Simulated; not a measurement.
Input file:

```yaml
crystal:
  periodic: [false, false, false]
  atoms:
    - {symbol: Be, position_ang: [0.000000, 0.000000, 0.000000]}
    - {symbol: Mg, position_ang: [0.000000, 0.000000, 4.990000]}
basis:
  gaussian: {orbitals: aug-cc-pVDZ}
total_charge: -1
magnetization: {spin_polarized: true, initial_magnetization: 1}
hamiltonian: {xc: {name: wB97M-V}}
output: {orbitals: {seedname: orbitals}}
```

```sh
$ dft run in.yaml --threads 1 --pin off --events-out ev --progress --plain --max-ram 2393MiB
```

Log:

```
  # Of w^i u^j: cxij and so on, Table III.
  gx(w, u) = 1 - cx + cx01*u + cx10*w
  gss(w, u) = css00 + css04*u^4 + css10*w + css20*w^2 + css43*w^4*u^3
  gos(w, u) = cos00 + cos10*w + (cos20 + cos21*u)*w^2 + (cos60 + cos61*u)*w^6
      + integral(e_c_pw_mod_opposite_spin*gos(b97_w_opposite, b97_u_opposite)) + vv10(b, c)
490 factors; their error is unknown
216 factors; integrals over basis functions are off by at most 9.7e-5 eV
mean field evaluation 1: about -5841.6479 eV, gradient 3.0e0 eV
mean field evaluation 2: about -5841.8233 eV, gradient 2.5e0 eV
mean field evaluation 4: about -5842.1592 eV, gradient 2.6e-1 eV
mean field evaluation 8: about -5842.2850 eV, gradient 1.0e-1 eV
mean field evaluation 16: about -5842.5928 eV, gradient 5.7e-1 eV
mean field evaluation 32: about -5842.6761 eV, gradient 9.7e-6 eV
mean field evaluation 64: about -5842.6281 eV, gradient 1.2e-1 eV
mean field evaluation 96: about -5842.6466 eV, gradient 6.2e-1 eV
mean field -5842.68765052 eV, -214.7148108405 hartree, gradient 3.8e-6 eV, S^2 0.751709; 9 other end points of the search recorded, 0 dependent functions left out
reference -5842.68762253 eV, -214.7148098122 hartree; 9, 8 occupied and 41, 42 virtual orbitals, 490 factors
Total energy: -5842.68762253 eV, -214.7148098122 hartree
```

Ran on 1 thread of Arm Neoverse V1, shared host: 54 s wall, 0.23 GiB peak host memory.
